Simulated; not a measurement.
Rock-salt YN was calculated with HSE06 (plane waves, PAW).

Numerical settings: plane-wave cutoff 500 eV, 8×8×8 k mesh, gaussian smearing 0.02 eV, scalar-relativistic PAW data made under PBE.

Cell (relaxed at this level):

```xyz
2
Lattice="0.0000 2.4410 2.4410 2.4410 0.0000 2.4410 2.4410 2.4410 0.0000" Properties=species:S:1:pos:R:3 pbc="T T T"
Y      0.0000     0.0000     0.0000
N      2.4410     2.4410     2.4410
```

Problem. What does this level give for the band gap?

Solution. 
band gap: 1.08 eV (on the SCF k mesh)

Spin–orbit coupling is not included.

It cost roughly 2.2 core-minutes of CPU time.
